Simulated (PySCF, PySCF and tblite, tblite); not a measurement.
# (CH3CH2)2CHF (C₅H₁₁F): conformers and averaged spectra, part 3 of 4

PySCF and tblite. Atoms count from 0. Earlier steps stand in the parts before.

### Step 18. Shieldings, conformer 5: WP04/pcSseg-1 in chloroform

The job: settings as JSON, then the geometry in Å.

```
{"job": {"xc": "WP04", "basis": "pcSseg-1", "solvent": "chloroform", "kind": "nmr", "pop": false}, "charge": 0, "multiplicity": 1}
C      1.700067    -0.667960     0.660695
C      0.888119     0.608488     0.827027
C      0.084752     1.028386    -0.397383
F     -0.038386     2.410419    -0.376241
C     -1.324448     0.470937    -0.501066
C     -1.434839    -1.041414    -0.602811
H      1.072091    -1.548449     0.461519
H      2.413690    -0.577135    -0.174327
H      2.282707    -0.879766     1.569755
H      1.571782     1.446821     1.038337
H      0.214655     0.534588     1.699126
H      0.657162     0.773099    -1.310824
H     -1.887555     0.837333     0.374669
H     -1.789627     0.942073    -1.382589
H     -0.825653    -1.441506    -1.429314
H     -1.114730    -1.543680     0.322214
H     -2.476783    -1.340203    -0.788697
```

Standard output:

```text
coarse grid: 13336 points
cycle   1  E = -303.7342323143  dE =  2.354e-01  |g| = 9.026e-01  |ddm| = 3.439e+00
cycle   2  E = -303.6211549001  dE =  1.131e-01  |g| = 1.224e+00  |ddm| = 1.472e+00
cycle   3  E = -303.8865580961  dE = -2.654e-01  |g| = 1.144e-01  |ddm| = 9.080e-01
cycle   4  E = -303.8886679751  dE = -2.110e-03  |g| = 4.361e-02  |ddm| = 9.729e-02
cycle   5  E = -303.8890835556  dE = -4.156e-04  |g| = 5.761e-03  |ddm| = 3.502e-02
cycle   6  E = -303.8890896523  dE = -6.097e-06  |g| = 2.593e-03  |ddm| = 6.265e-03
final grid: 126736 points
cycle   7  E = -303.9520315889  dE = -6.574e-05  |g| = 1.085e-02  |ddm| = 3.324e-02
cycle   8  E = -303.9520052219  dE =  2.637e-05  |g| = 1.586e-02  |ddm| = 1.835e-02
cycle   9  E = -303.9520579040  dE = -5.268e-05  |g| = 1.341e-03  |ddm| = 1.101e-02
cycle  10  E = -303.9520581845  dE = -2.805e-07  |g| = 2.944e-04  |ddm| = 9.900e-04
cycle  11  E = -303.9520581996  dE = -1.511e-08  |g| = 5.720e-05  |ddm| = 2.036e-04
cycle  12  E = -303.9520582003  dE = -6.555e-10  |g| = 2.179e-05  |ddm| = 6.036e-05
converged SCF energy = -303.9520582003

GIAO shielding tensors (ppm)
atom      isotropic    diamagn.    paramagn.     s11        s22        s33       span
  0 C      157.680     248.978     -91.298    148.723    153.273    171.043     22.320
  1 C      138.143     249.911    -111.768    121.078    134.985    158.365     37.287
  2 C       72.642     248.239    -175.597     37.460     55.064    125.404     87.944
  3 F      362.587     477.651    -115.064    307.202    380.828    399.729     92.527
  4 C      138.252     249.145    -110.893    122.792    136.230    155.733     32.941
  5 C      159.716     249.798     -90.083    153.782    157.585    167.779     13.997
  6 H       30.586      32.839      -2.253     25.571     31.206     34.982      9.412
  7 H       30.607      30.446       0.162     27.135     28.516     36.171      9.037
  8 H       30.481      28.265       2.216     26.558     27.644     37.242     10.684
  9 H       29.768      30.247      -0.479     25.250     29.751     34.304      9.054
 10 H       29.952      32.580      -2.628     27.076     29.534     33.245      6.169
 11 H       27.420      32.829      -5.409     25.439     28.062     28.758      3.319
 12 H       30.077      31.436      -1.359     26.911     29.298     34.021      7.110
 13 H       29.727      29.844      -0.117     25.374     29.122     34.685      9.311
 14 H       30.750      31.646      -0.896     27.352     29.038     35.860      8.508
 15 H       30.559      32.712      -2.153     26.317     30.322     35.039      8.722
 16 H       30.452      28.000       2.452     26.333     27.798     37.225     10.891
```

Run time: 21 s. Hardware: 1 thread of Arm Neoverse V1, shared host; peak memory 1 GiB.

Key values: HOMO -9.98 eV, LUMO 0.00 eV; dipole 2.40 D.

### Step 19. Single-point energy, conformer 5: PBE0/def2-TZVP in chloroform

The job, as its differences from that of step 18:

```diff
@@ -1,2 +1,2 @@
-{"job": {"xc": "WP04", "basis": "pcSseg-1", "solvent": "chloroform", "kind": "nmr", "pop": false}, "charge": 0, "multiplicity": 1}
+{"job": {"xc": "PBE0", "basis": "def2-TZVP", "solvent": "chloroform", "kind": "sp"}, "charge": 0, "multiplicity": 1}
 C      1.700067    -0.667960     0.660695
```

Standard output:

```text
coarse grid: 13336 points
cycle   1  E = -296.7248499686  dE =  3.302e-01  |g| = 5.599e-01  |ddm| = 2.732e+00
cycle   2  E = -296.6981134329  dE =  2.674e-02  |g| = 7.179e-01  |ddm| = 1.215e+00
cycle   3  E = -296.7862642711  dE = -8.815e-02  |g| = 6.436e-02  |ddm| = 7.621e-01
cycle   4  E = -296.7867712616  dE = -5.070e-04  |g| = 3.593e-02  |ddm| = 6.161e-02
cycle   5  E = -296.7870350278  dE = -2.638e-04  |g| = 3.716e-03  |ddm| = 2.964e-02
cycle   6  E = -296.7870378227  dE = -2.795e-06  |g| = 9.653e-04  |ddm| = 3.509e-03
final grid: 126736 points
cycle   7  E = -296.7782908397  dE = -9.752e-05  |g| = 8.485e-03  |ddm| = 8.656e-02
cycle   8  E = -296.7782832274  dE =  7.612e-06  |g| = 1.038e-02  |ddm| = 1.379e-02
cycle   9  E = -296.7783077680  dE = -2.454e-05  |g| = 1.219e-03  |ddm| = 7.307e-03
cycle  10  E = -296.7783079676  dE = -1.996e-07  |g| = 3.861e-04  |ddm| = 1.543e-03
cycle  11  E = -296.7783079903  dE = -2.275e-08  |g| = 5.726e-05  |ddm| = 3.514e-04
cycle  12  E = -296.7783079910  dE = -7.112e-10  |g| = 1.587e-05  |ddm| = 6.304e-05
converged SCF energy = -296.7783079910
```

It took 18 s on 1 thread of Arm Neoverse V1, shared host; peak memory 0.97 GiB.

This run: HOMO -8.66 eV, LUMO 1.32 eV; dipole 2.18 D.

### Step 20. Couplings, conformer 1: B3LYP/pcJ-1+pcSseg-1

The job: settings as JSON, then the geometry in Å.

```
{"job": {"xc": "B3LYP", "basis": {"default": "pcSseg-1", "H": "pcJ-1", "F": "pcJ-1"}, "nuclei": ["H", "F", "P", "Si", "B"], "kind": "j"}, "charge": 0, "multiplicity": 1}
C      2.159772    -0.496547     0.302473
C      1.273699    -0.124263    -0.875108
C     -0.209684    -0.326366    -0.628098
F     -0.872834    -0.117769    -1.828236
C     -0.815759     0.590023     0.416053
C     -2.313504     0.394039     0.581068
H      1.985953     0.153058     1.174131
H      1.986231    -1.536804     0.623162
H      3.223414    -0.407700     0.037117
H      1.539170    -0.732917    -1.754803
H      1.435905     0.927588    -1.166596
H     -0.394621    -1.381003    -0.343132
H     -0.299324     0.417307     1.374589
H     -0.595693     1.632257     0.125194
H     -2.830581     0.555352    -0.375651
H     -2.547839    -0.628455     0.918531
H     -2.731303     1.094230     1.319312
```

Standard output:

```text
coarse grid: 13336 points
cycle   1  E = -296.8774413289  dE =  2.942e-01  |g| = 6.083e-01  |ddm| = 2.908e+00
cycle   2  E = -296.8312146414  dE =  4.623e-02  |g| = 8.256e-01  |ddm| = 1.069e+00
cycle   3  E = -296.9531802061  dE = -1.220e-01  |g| = 7.693e-02  |ddm| = 6.212e-01
cycle   4  E = -296.9539641040  dE = -7.839e-04  |g| = 3.893e-02  |ddm| = 7.170e-02
cycle   5  E = -296.9542687183  dE = -3.046e-04  |g| = 3.964e-03  |ddm| = 3.176e-02
cycle   6  E = -296.9542715957  dE = -2.877e-06  |g| = 1.119e-03  |ddm| = 3.569e-03
final grid: 126736 points
cycle   7  E = -297.0056933450  dE = -7.503e-05  |g| = 7.411e-03  |ddm| = 2.119e-02
cycle   8  E = -297.0056822823  dE =  1.106e-05  |g| = 1.073e-02  |ddm| = 1.230e-02
cycle   9  E = -297.0057047481  dE = -2.247e-05  |g| = 9.150e-04  |ddm| = 7.491e-03
cycle  10  E = -297.0057048721  dE = -1.240e-07  |g| = 3.002e-04  |ddm| = 8.260e-04
cycle  11  E = -297.0057048890  dE = -1.687e-08  |g| = 3.260e-05  |ddm| = 1.960e-04
cycle  12  E = -297.0057048892  dE = -2.220e-10  |g| = 1.179e-05  |ddm| = 4.171e-05
converged SCF energy = -297.0057048892

Indirect spin-spin couplings (Hz)
  i      j    bonds     total        FC       PSO       DSO        SD
  3 F    6 H    4     -1.935    -1.007     0.286    -1.180    -0.033
  3 F    7 H    4     -1.561    -1.443     0.785    -0.980     0.077
  3 F    8 H    4      2.607     2.715     0.992    -1.204     0.104
  3 F    9 H    3     13.065    12.667     0.826     0.276    -0.704
  3 F   10 H    3      4.753     4.262     0.936    -0.050    -0.394
  3 F   11 H    2     55.409    50.869     8.731    -0.755    -3.436
  3 F   12 H    3     39.575    41.145     0.557    -1.981    -0.145
  3 F   13 H    3      8.901     7.578     1.755    -0.092    -0.340
  3 F   14 H    4      1.268     1.345    -1.155     1.189    -0.111
  3 F   16 H    4      1.839     2.121     1.093    -1.223    -0.152
  6 H    7 H    2    -13.501   -13.381     2.254    -2.374         -
  6 H    8 H    2    -14.976   -14.844     2.339    -2.471         -
  6 H    9 H    3     17.532    17.927     2.324    -2.719         -
  6 H   10 H    3      5.140     5.239     0.254    -0.352         -
  6 H   11 H    4     -0.308    -0.192     0.353    -0.469         -
  6 H   12 H    5      0.157    -0.277    -2.245     2.679         -
  7 H    8 H    2    -15.023   -14.876     2.363    -2.511         -
  7 H    9 H    3      3.426     3.554     0.424    -0.551         -
  7 H   10 H    3     16.796    17.193     2.329    -2.725         -
  7 H   13 H    5     -0.165     0.016     0.894    -1.075         -
  8 H    9 H    3      5.564     5.668     0.235    -0.339         -
  8 H   10 H    3      3.165     3.298     0.385    -0.519         -
  8 H   11 H    4     -0.677    -0.479     1.123    -1.321         -
  9 H   10 H    2    -14.575   -14.588     1.746    -1.733         -
  9 H   11 H    3      4.058     4.108     0.072    -0.122         -
  9 H   12 H    4     -0.449    -0.187     1.347    -1.609         -
  9 H   13 H    4     -0.555    -0.343     1.194    -1.406         -
  9 H   15 H    5     -0.244    -0.097     0.822    -0.969         -
  9 H   16 H    5      0.407     0.593     1.124    -1.310         -
 10 H   11 H    3     11.736    12.172     2.250    -2.687         -
 10 H   12 H    4     -0.292    -0.183     0.248    -0.356         -
 10 H   16 H    5     -0.196    -0.075     0.710    -0.830         -
 11 H   12 H    3      1.986     1.998     0.010    -0.022         -
 11 H   13 H    3     11.988    12.427     2.234    -2.674         -
 11 H   14 H    4     -0.378    -0.242     0.312    -0.448         -
 11 H   16 H    4     -0.559    -0.347     1.211    -1.423         -
 12 H   13 H    2    -15.429   -15.459     1.721    -1.691         -
 12 H   14 H    3     16.664    17.063     2.302    -2.700         -
 12 H   15 H    3      4.291     4.389     0.290    -0.388         -
 12 H   16 H    3      4.049     4.168     0.346    -0.465         -
 13 H   14 H    3      4.041     4.153     0.276    -0.388         -
 13 H   15 H    3     16.061    16.462     2.312    -2.713         -
 13 H   16 H    3      3.762     3.867     0.252    -0.357         -
 14 H   15 H    2    -14.097   -13.987     2.196    -2.306         -
 14 H   16 H    2    -14.115   -13.966     2.346    -2.494         -
 15 H   16 H    2    -14.339   -14.201     2.375    -2.514         -
```

Wall time 39 s (1 thread of Arm Neoverse V1, shared host); peak memory 0.97 GiB.

Key values: HOMO -8.66 eV, LUMO 1.14 eV; dipole 1.81 D.

### Step 21. Couplings, conformer 2: B3LYP/pcJ-1+pcSseg-1

The job: settings as JSON, then the geometry in Å.

```
{"job": {"xc": "B3LYP", "basis": {"default": "pcSseg-1", "H": "pcJ-1", "F": "pcJ-1"}, "nuclei": ["H", "F", "P", "Si", "B"], "kind": "j"}, "charge": 0, "multiplicity": 1}
C      2.464150    -0.275979    -0.663044
C      1.248251    -0.535001     0.210281
C     -0.017544     0.107769    -0.320199
F      0.201505     1.472904    -0.453292
C     -1.232193    -0.101504     0.561591
C     -2.477919     0.594574     0.040024
H      2.326705    -0.690422    -1.674617
H      2.639692     0.804438    -0.766931
H      3.369815    -0.730291    -0.235089
H      1.424490    -0.154356     1.231089
H      1.064940    -1.618204     0.309257
H     -0.228439    -0.272709    -1.339150
H     -1.403542    -1.187164     0.654713
H     -0.987714     0.263318     1.574116
H     -2.766605     0.210692    -0.951569
H     -3.332157     0.448951     0.717370
H     -2.300434     1.675014    -0.060001
```

Standard output:

```text
coarse grid: 13336 points
cycle   1  E = -296.8765046594  dE =  2.940e-01  |g| = 6.135e-01  |ddm| = 2.918e+00
cycle   2  E = -296.8249450802  dE =  5.156e-02  |g| = 8.468e-01  |ddm| = 1.061e+00
cycle   3  E = -296.9537706791  dE = -1.288e-01  |g| = 8.445e-02  |ddm| = 6.239e-01
cycle   4  E = -296.9547960120  dE = -1.025e-03  |g| = 3.809e-02  |ddm| = 7.520e-02
cycle   5  E = -296.9550841059  dE = -2.881e-04  |g| = 4.243e-03  |ddm| = 2.934e-02
cycle   6  E = -296.9550874936  dE = -3.388e-06  |g| = 5.329e-04  |ddm| = 3.557e-03
final grid: 126736 points
cycle   7  E = -297.0069889678  dE = -7.399e-05  |g| = 7.106e-03  |ddm| = 2.366e-02
cycle   8  E = -297.0069800527  dE =  8.915e-06  |g| = 9.909e-03  |ddm| = 1.150e-02
cycle   9  E = -297.0069999950  dE = -1.994e-05  |g| = 9.503e-04  |ddm| = 6.619e-03
cycle  10  E = -297.0070001242  dE = -1.292e-07  |g| = 3.015e-04  |ddm| = 8.140e-04
cycle  11  E = -297.0070001406  dE = -1.636e-08  |g| = 2.785e-05  |ddm| = 2.077e-04
cycle  12  E = -297.0070001407  dE = -1.494e-10  |g| = 7.858e-06  |ddm| = 2.942e-05
converged SCF energy = -297.0070001407

Indirect spin-spin couplings (Hz)
  i      j    bonds     total        FC       PSO       DSO        SD
  3 F    7 H    4      1.189     1.304    -1.194     1.194    -0.115
  3 F    8 H    4      1.695     1.987     1.055    -1.203    -0.145
  3 F    9 H    3      9.084     7.834     1.662    -0.076    -0.336
  3 F   10 H    3     38.492    40.137     0.511    -1.984    -0.172
  3 F   11 H    2     58.063    53.395     8.822    -0.674    -3.480
  3 F   12 H    3     38.368    40.011     0.514    -1.985    -0.172
  3 F   13 H    3      8.925     7.672     1.668    -0.082    -0.333
  3 F   14 H    4     -0.160    -0.561     1.090    -0.388    -0.300
  3 F   15 H    4      1.802     2.097     1.054    -1.205    -0.144
  3 F   16 H    4      1.256     1.385    -1.220     1.204    -0.113
  6 H    7 H    2    -14.061   -13.950     2.209    -2.319         -
  6 H    8 H    2    -14.296   -14.154     2.387    -2.528         -
  6 H    9 H    3     16.158    16.562     2.329    -2.733         -
  6 H   10 H    3      4.275     4.388     0.349    -0.461         -
  7 H    8 H    2    -14.246   -14.097     2.351    -2.500         -
  7 H    9 H    3      4.079     4.191     0.285    -0.397         -
  7 H   10 H    3     16.771    17.178     2.335    -2.741         -
  7 H   11 H    4     -0.379    -0.245     0.311    -0.445         -
  8 H    9 H    3      3.780     3.887     0.270    -0.376         -
  8 H   10 H    3      3.993     4.123     0.397    -0.527         -
  8 H   11 H    4     -0.548    -0.336     1.211    -1.423         -
  8 H   13 H    5     -0.182    -0.070     0.691    -0.803         -
  8 H   15 H    6      0.205     0.331     0.750    -0.876         -
  9 H   10 H    2    -15.577   -15.592     1.800    -1.785         -
  9 H   11 H    3     11.945    12.387     2.246    -2.688         -
  9 H   12 H    4     -0.203    -0.130     0.186    -0.260         -
  9 H   15 H    5     -0.182    -0.070     0.691    -0.803         -
 10 H   11 H    3      1.888     1.913     0.071    -0.096         -
 10 H   12 H    4      0.934     0.718    -1.364     1.579         -
 10 H   13 H    4     -0.206    -0.135     0.172    -0.243         -
 10 H   16 H    5     -0.150     0.033     1.003    -1.187         -
 11 H   12 H    3      1.925     1.949     0.065    -0.089         -
 11 H   13 H    3     11.967    12.409     2.245    -2.687         -
 11 H   15 H    4     -0.551    -0.340     1.212    -1.424         -
 11 H   16 H    4     -0.381    -0.245     0.317    -0.453         -
 12 H   13 H    2    -15.557   -15.572     1.800    -1.786         -
 12 H   14 H    3      4.277     4.389     0.349    -0.462         -
 12 H   15 H    3      3.977     4.108     0.398    -0.529         -
 12 H   16 H    3     16.750    17.156     2.335    -2.741         -
 13 H   14 H    3     16.172    16.575     2.329    -2.733         -
 13 H   15 H    3      3.790     3.896     0.269    -0.375         -
 13 H   16 H    3      4.077     4.189     0.283    -0.395         -
 14 H   15 H    2    -14.290   -14.148     2.387    -2.528         -
 14 H   16 H    2    -14.066   -13.956     2.207    -2.317         -
 15 H   16 H    2    -14.231   -14.082     2.351    -2.500         -
```

Run time: 49 s. Hardware: 1 thread of Arm Neoverse V1, shared host; peak memory 0.97 GiB.

In short: HOMO -8.74 eV, LUMO 1.13 eV; dipole 1.72 D.

### Step 22. Couplings, conformer 3: B3LYP/pcJ-1+pcSseg-1

The job: settings as JSON, then the geometry in Å.

```
{"job": {"xc": "B3LYP", "basis": {"default": "pcSseg-1", "H": "pcJ-1", "F": "pcJ-1"}, "nuclei": ["H", "F", "P", "Si", "B"], "kind": "j"}, "charge": 0, "multiplicity": 1}
C     -2.397008    -0.018515     0.286025
C     -0.955373     0.462030     0.256074
C     -0.076525    -0.374541    -0.653526
F     -0.108246    -1.689068    -0.205787
C      1.375490     0.063478    -0.745150
C      2.135462     0.001776     0.570902
H     -3.006388     0.579028     0.979806
H     -2.862380     0.046687    -0.710769
H     -2.444425    -1.069147     0.607336
H     -0.532082     0.442189     1.273990
H     -0.901659     1.510009    -0.085608
H     -0.514123    -0.379491    -1.669781
H      1.868155    -0.588256    -1.485492
H      1.401510     1.082755    -1.166582
H      3.203633     0.215059     0.418534
H      1.756610     0.729136     1.305120
H      2.050352    -1.001098     1.014999
```

Standard output:

```text
coarse grid: 13336 points
cycle   1  E = -296.8755619702  dE =  2.909e-01  |g| = 6.156e-01  |ddm| = 2.910e+00
cycle   2  E = -296.8220491145  dE =  5.351e-02  |g| = 8.525e-01  |ddm| = 1.078e+00
cycle   3  E = -296.9534860995  dE = -1.314e-01  |g| = 8.066e-02  |ddm| = 6.380e-01
cycle   4  E = -296.9543751286  dE = -8.890e-04  |g| = 3.911e-02  |ddm| = 7.432e-02
cycle   5  E = -296.9546761994  dE = -3.011e-04  |g| = 4.657e-03  |ddm| = 3.080e-02
cycle   6  E = -296.9546803715  dE = -4.172e-06  |g| = 8.734e-04  |ddm| = 4.500e-03
final grid: 126736 points
cycle   7  E = -297.0055801353  dE = -7.536e-05  |g| = 7.886e-03  |ddm| = 2.465e-02
cycle   8  E = -297.0055681830  dE =  1.195e-05  |g| = 1.120e-02  |ddm| = 1.325e-02
cycle   9  E = -297.0055935424  dE = -2.536e-05  |g| = 9.764e-04  |ddm| = 7.651e-03
cycle  10  E = -297.0055936852  dE = -1.427e-07  |g| = 2.964e-04  |ddm| = 8.699e-04
cycle  11  E = -297.0055937011  dE = -1.596e-08  |g| = 2.855e-05  |ddm| = 2.044e-04
cycle  12  E = -297.0055937013  dE = -1.562e-10  |g| = 9.617e-06  |ddm| = 3.400e-05
converged SCF energy = -297.0055937013

Indirect spin-spin couplings (Hz)
  i      j    bonds     total        FC       PSO       DSO        SD
  3 F    6 H    4      1.384     1.638     1.086    -1.193    -0.147
  3 F    8 H    4      1.291     1.323    -1.113     1.195    -0.114
  3 F    9 H    3     10.343     8.959     1.709     0.015    -0.340
  3 F   10 H    3     38.541    40.012     0.669    -1.975    -0.165
  3 F   11 H    2     55.823    51.318     8.740    -0.742    -3.493
  3 F   12 H    3      7.193     5.862     1.811     0.006    -0.487
  3 F   13 H    3     39.556    41.167     0.538    -1.970    -0.179
  3 F   14 H    4      1.081     1.476     0.895    -1.142    -0.149
  3 F   15 H    4     -0.229    -0.447     1.094    -0.588    -0.289
  3 F   16 H    4      0.637     0.768    -1.197     1.202    -0.136
  6 H    7 H    2    -14.200   -14.059     2.379    -2.520         -
  6 H    8 H    2    -14.291   -14.144     2.339    -2.486         -
  6 H    9 H    3      3.928     4.019     0.205    -0.296         -
  6 H   10 H    3      3.808     3.942     0.393    -0.526         -
  6 H   11 H    4     -0.511    -0.296     1.228    -1.444         -
  6 H   12 H    5      0.367     0.550     1.114    -1.297         -
  7 H    8 H    2    -14.055   -13.945     2.200    -2.311         -
  7 H    9 H    3     15.953    16.348     2.296    -2.691         -
  7 H   10 H    3      4.401     4.509     0.321    -0.429         -
  7 H   12 H    5     -0.161    -0.033     0.722    -0.850         -
  8 H    9 H    3      3.960     4.061     0.246    -0.348         -
  8 H   10 H    3     16.753    17.157     2.317    -2.720         -
  8 H   11 H    4     -0.390    -0.266     0.235    -0.360         -
  8 H   12 H    5     -0.210    -0.051     0.933    -1.092         -
  8 H   13 H    5     -0.165     0.021     1.009    -1.195         -
  9 H   10 H    2    -15.502   -15.531     1.723    -1.694         -
  9 H   11 H    3     12.611    13.048     2.240    -2.678         -
  9 H   12 H    4     -0.798    -0.536     1.369    -1.630         -
  9 H   13 H    4     -0.195    -0.067     0.345    -0.473         -
  9 H   15 H    5      0.240    -0.198    -2.285     2.722         -
 10 H   11 H    3      1.674     1.714     0.116    -0.156         -
 10 H   13 H    4      0.782     0.577    -1.290     1.495         -
 11 H   12 H    3      5.694     5.695    -0.240     0.239         -
 11 H   13 H    3      1.603     1.624    -0.019    -0.002         -
 11 H   15 H    4     -0.859    -0.574     1.345    -1.631         -
 11 H   16 H    4     -0.838    -0.559     1.407    -1.686         -
 12 H   13 H    2    -15.962   -15.961     1.859    -1.860         -
 12 H   14 H    3      5.136     5.224     0.165    -0.253         -
 12 H   15 H    3     16.726    17.124     2.312    -2.711         -
 12 H   16 H    3      3.210     3.342     0.360    -0.492         -
 13 H   14 H    3      3.035     3.178     0.468    -0.611         -
 13 H   15 H    3      5.157     5.259     0.244    -0.346         -
 13 H   16 H    3     16.558    16.960     2.317    -2.719         -
 14 H   15 H    2    -14.603   -14.486     2.315    -2.432         -
 14 H   16 H    2    -14.707   -14.565     2.294    -2.437         -
 15 H   16 H    2    -13.720   -13.621     2.147    -2.247         -
```

Run time: 41 s. Hardware: 1 thread of Arm Neoverse V1, shared host; peak memory 0.97 GiB.

This run: HOMO -8.62 eV, LUMO 1.08 eV; dipole 1.72 D.

(Part 3 of 4 ends here.)
